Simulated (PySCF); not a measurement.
These are PBE-D3(BJ)/def2-TZVP // B3LYP-D3(BJ)/def2-TZVP (PySCF) values and carry that method's errors. All species are isolated molecules in the gas phase. One relaxed conformer stands for a flexible species; it need not be the lowest. Delta-SCF ions had no search for a lower state. Excitations are Tamm–Dancoff values on a coarser integration grid. The basis has no diffuse functions, so Rydberg states are missing or too high.

Reference species (SMILES): `O=C` (neutral, multiplicity 1).

- S1–T1 gap (TDA): 0.72 eV
- vertical ionisation energy (Delta-SCF): 10.72 eV
- S1 excitation (TDA): 3.93 eV
- HOMO: -6.19 eV

After one change: the S1–T1 gap (TDA) goes up by 0.03 eV; the vertical ionisation energy (Delta-SCF) drops by 0.98 eV; the S1 excitation (TDA) falls by 0.88 eV; the HOMO goes up by 0.36 eV.

### Question
Name the change that produced these shifts. The new species is one of these.
(A) `O=CB(O)O`
(B) `O=CC(F)F` (O–C–C–F torsion 122°)
(C) `CN(C)C=O` (C–N–C–O torsion 0°)
(D) `O=CC1CC1` (O–C–C–C torsion 147°)

### Answer
A, `O=CB(O)O`
